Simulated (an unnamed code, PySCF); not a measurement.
C3H6O, SMILES CC(C)=O. Atoms are numbered in the order given.

```xyz
10

C     -1.2585    -0.0600    -0.6148
C      0.0291    -0.0009     0.1874
C      1.3163     0.0658    -0.6148
O      0.0294    -0.0067     1.3975
H     -1.2388    -0.9086    -1.3186
H     -1.3685     0.8547    -1.2214
H     -2.1158    -0.1566     0.0638
H      2.1739     0.1561     0.0644
H      1.4261    -0.8432    -1.2300
H      1.2963     0.9209    -1.3105
```

Geometry optimised at B3LYP-D3(BJ)/def2-SVP.

Two levels are set side by side: PBE-D3(BJ)/def2-SVP (unnamed code) and B3LYP-D3(BJ)/def2-SVP (PySCF). Each level has its own optimised geometry; the coordinates shown are those of the second. Frequencies come from the Hessian of PySCF at each geometry. Differences are taken from unrounded values.

```csv
quantity,B3LYP-D3(BJ)
mean bond length (Å),1.206
bond C1–C2 (Å),1.518
bond C2–C3 (Å),1.518
bond C2–O4 (Å),1.210
bond C1–H5 (Å),1.103
bond C1–H6 (Å),1.103
bond C1–H7 (Å),1.098
bond C3–H8 (Å),1.098
bond C3–H9 (Å),1.103
bond C3–H10 (Å),1.103
highest harmonic wavenumber (cm⁻¹),3160
mean harmonic wavenumber (cm⁻¹),1519
zero-point energy (kcal/mol),52.13
```

**Question.** What does PBE-D3(BJ) give, and how far is it from B3LYP-D3(BJ)? (The exact figures need the calculation; the answer reports its results.)

**Answer.** 
| quantity | PBE-D3(BJ) | PBE-D3(BJ) minus B3LYP-D3(BJ) |
|---|---|---|
| mean bond length (Å) | 1.213 | 0.007 |
| bond C1–C2 (Å) | 1.521 | 0.003 |
| bond C2–C3 (Å) | 1.521 | 0.003 |
| bond C2–O4 (Å) | 1.220 | 0.010 |
| bond C1–H5 (Å) | 1.110 | 0.008 |
| bond C1–H6 (Å) | 1.110 | 0.007 |
| bond C1–H7 (Å) | 1.105 | 0.007 |
| bond C3–H8 (Å) | 1.105 | 0.007 |
| bond C3–H9 (Å) | 1.110 | 0.007 |
| bond C3–H10 (Å) | 1.110 | 0.008 |
| highest harmonic wavenumber (cm⁻¹) | 3108 | -52 |
| mean harmonic wavenumber (cm⁻¹) | 1478 | -42 |
| zero-point energy (kcal/mol) | 50.69 | -1.44 |

Exact exchange shortens and stiffens bonds; PBE has none. Differences between two approximate levels are no errors against the true value.
